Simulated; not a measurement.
`C=C=NCS` → `CC1=C(N)S1`  (isomerisation)

Gas-phase electronic energies from the program, PBE0-D4/def2-TZVP geometries. CBS: MP2 limit from def2 TZ/QZ plus the TZ coupled-cluster correction, frozen cores. Functionals use def2-TZVPP. B3LYP here is the variant with VWN-RPA as its local correlation; programs differ in this. One conformer a species, not always the lowest.

| level | ΔE (kJ/mol) | difference from CCSD(T)/CBS |
| --- | --- | --- |
| PBE-D4 | 44.9 | -2.6 |
| r2SCAN-D4 | 52.6 | 5.1 |
| PBE0-D4 | 40.6 | -6.9 |
| B3LYP-D4 | 61.3 | 13.8 |
| ωB97X-V | 51.2 | 3.7 |
| ωB97M-V | 51.8 | 4.3 |
| B2PLYP | 57.7 | 10.2 |
| PBE | 46.0 | -1.5 |
| r2SCAN | 52.8 | 5.3 |
| PBE0 | 41.5 | -6.0 |
| B3LYP | 63.2 | 15.7 |
| HF/def2-TZVPP | 78.9 | 31.4 |
| MP2/def2-TZVPP | 39.4 | -8.1 |
| SCS-MP2/def2-TZVPP | 50.9 | 3.4 |
| CCSD/def2-TZVPP | 59.6 | 12.1 |
| CCSD(T)/def2-TZVPP | 56.9 | 9.4 |
| HF/def2-QZVPP | 77.2 | 29.7 |
| MP2/def2-QZVPP | 33.4 | -14.1 |
| SCS-MP2/def2-QZVPP | 45.2 | -2.3 |
| HF/CBS(def2) | 76.9 | 29.4 |
| MP2/CBS(def2) | 30.0 | -17.5 |
| CCSD/CBS(def2) | 50.2 | 2.7 |
| CCSD(T)/CBS | 47.5 | 0 |

Largest T1 diagnostic among the species: 0.013.

From PBE to PBE0 (25 % exact exchange), in def2-TZVPP and without D4, ΔE moves by −4.5 kJ/mol. In def2-TZVPP, CCSD(T) changes the Hartree–Fock value by −22.0 kJ/mol (the triples alone add −2.7 kJ/mol) and MP2 changes it by −39.5 kJ/mol.

CCSD(T)/CBS has its own doubt, a few kJ/mol and more with outer-core shells, so smaller differences from it don't rank the levels.

Wall-clock times of runs on species here (10 atoms): PBE-D4/def2-TZVPP single point (2 runs), 2.1 to 2.8 s each; r2SCAN-D4/def2-TZVPP single point (2 runs), 4 to 4.1 s each; B3LYP-D4/def2-TZVPP single point (2 runs), 3.7 to 5.5 s each; wB97M-V/def2-TZVPP single point (2 runs), 9 to 11 s each; MP2/def2-QZVPP single point (2 runs), 18 to 32 s each; CCSD(T)/def2-TZVPP single point (2 runs), 1.7 min each. They ran on 4 threads of Arm Neoverse V1. The hosts were shared, and the program was a development build.
